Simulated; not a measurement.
A nudged elastic band was laid between two geometries of C₃H₂O₂ (7 atoms, charge 0, multiplicity 1).

Level of theory: UKS PBE0-D4/def2-SVP.

```json
{
  "movable images": "7",
  "climbing image": "yes",
  "spring": "5.0 eV/Å²",
  "optimiser": "quadratic models (default)",
  "start path": "through a guess of the saddle point",
  "force threshold": "0.05 eV/Å",
  "iteration limit": "60",
  "end points": "relaxed"
}
```

Image 0:

```xyz
7
Properties=species:S:1:pos:R:3
C -0.662 0.288 1.779
C -0.290 0.031 0.657
C 0.112 -0.338 -0.689
O -0.292 -1.310 -1.270
O 0.985 0.531 -1.204
H -0.990 0.519 2.777
H 1.197 0.210 -2.095
```

Image 8:

```xyz
7
Properties=species:S:1:pos:R:3
C -1.048 -0.124 1.970
C -0.483 -0.119 0.831
C 0.023 -0.349 -0.524
O -0.309 -1.282 -1.196
O 0.881 0.602 -0.892
H -0.178 0.815 1.557
H 1.174 0.388 -1.792
```

Problem. What changes between the two ends?

Solution. Bonds formed: C2–H6.

Problem. Give the energies along the band, and the barrier.

Solution. It converged. The highest image is number 6 of 0 to 8, 1.96 eV above the first end and 0.01 eV above the last; the last end lies 1.95 eV above the first. A vibrational analysis at the climbing image gives one clearly imaginary mode, 647i cm⁻¹: a first-order saddle point.

```json
{"image": "0", "path coordinate (Å)": "0.00", "energy (eV)": "0.00", "C2–H6 (Å)": "2.29"}
{"image": "1", "path coordinate (Å)": "0.34", "energy (eV)": "0.04", "C2–H6 (Å)": "2.28"}
{"image": "2", "path coordinate (Å)": "0.67", "energy (eV)": "0.18", "C2–H6 (Å)": "2.27"}
{"image": "3", "path coordinate (Å)": "1.01", "energy (eV)": "0.52", "C2–H6 (Å)": "2.17"}
{"image": "4", "path coordinate (Å)": "1.35", "energy (eV)": "1.11", "C2–H6 (Å)": "1.95"}
{"image": "5", "path coordinate (Å)": "1.68", "energy (eV)": "1.71", "C2–H6 (Å)": "1.67"}
{"image": "6", "path coordinate (Å)": "2.02", "energy (eV)": "1.96", "C2–H6 (Å)": "1.35"}
{"image": "7", "path coordinate (Å)": "2.10", "energy (eV)": "1.96", "C2–H6 (Å)": "1.28"}
{"image": "8", "path coordinate (Å)": "2.18", "energy (eV)": "1.95", "C2–H6 (Å)": "1.22"}
```

Problem. What is the geometry of the highest image?

Solution. 
```xyz
7
Properties=species:S:1:pos:R:3:forces:R:3
C -0.925 -0.103 1.992 0.00 -0.01 0.00
C -0.444 -0.170 0.825 0.00 0.00 0.00
C 0.042 -0.380 -0.535 0.00 0.00 0.01
O -0.214 -1.365 -1.167 0.00 0.00 0.00
O 0.782 0.643 -0.956 0.00 0.00 0.00
H -0.249 0.871 1.655 0.00 0.00 0.00
H 1.069 0.436 -1.860 0.00 0.00 0.00
```

Problem. What are the harmonic wavenumbers there?

Solution. 647i, 217, 234, 348, 534, 598, 646, 777, 831, 1201, 1395, 1899, 2033, 2524, 3800 cm⁻¹.

Run time: 92 s on 2 threads of AMD EPYC 9R45 96-Core Processor (Zen 5), on a shared host, peak memory 0.23 GiB.
